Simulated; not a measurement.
An input meant for C₂H₈Si⁺, that is SiMe2H2 with one electron fewer (charge 1, doublet).

```yaml
crystal:
  periodic: [false, false, false]
  atoms:
    - {symbol: Si, position_ang: [-0.596007, -0.003632, -0.423794]}
    - {symbol: C, position_ang: [-0.632843, 0.001065, 1.459088]}
    - {symbol: H, position_ang: [-1.665927, 0.007323, 1.835039]}
    - {symbol: h, position_ang: [-0.120974, 0.889284, 1.857879]}
    - {symbol: H, position_ang: [-0.130235, -0.890572, 1.861954]}
    - {symbol: C, position_ang: [1.170347, 0.002325, -1.076898]}
    - {symbol: H, position_ang: [1.186278, -0.004644, -2.176136]}
    - {symbol: H, position_ang: [1.720580, -0.882266, -0.723750]}
    - {symbol: H, position_ang: [1.710406, 0.897533, -0.735051]}
    - {symbol: H, position_ang: [-1.326129, 1.200262, -0.942439]}
    - {symbol: H, position_ang: [-1.315496, -1.216697, -0.935871]}
basis:
  gaussian: {orbitals: def2-TZVP}
total_charge: 1
magnetization: {spin_polarized: true, initial_magnetization: 1}
hamiltonian: {xc: {name: revPBE0}, dispersion: d3bjatm}
scf: {omitted_lower_state_checks: [starts]}
output: {forces: true}
```

```sh
$ dft run in.yaml --threads 4 --pin off --events-out ev --progress --plain --max-ram 3916MiB
```

Output, abridged:

```
Error: YAML parse error: error: line 7 column 16: `h` is not an element symbol (H … Og, case-exact)
 --> <input>:7:16
5 |     - {symbol: C, position_ang: [-0.632843, 0.001065, 1.459088]}
6 |     - {symbol: H, position_ang: [-1.665927, 0.007323, 1.835039]}
7 |     - {symbol: h, position_ang: [-0.120974, 0.889284, 1.857879]}
8 |     - {symbol: H, position_ang: [-0.130235, -0.890572, 1.861954]}
9 |     - {symbol: C, position_ang: [1.170347, 0.002325, -1.076898]}
```

**Question.** What is wrong with this run?

**Answer.** An element symbol is wrong. The input was rejected before any iteration.

Cost: the run behind this (11 atoms in its input) lasted 0.05 s of wall time on 4 threads of Arm Neoverse V1. The host was shared, and the program was a development build.
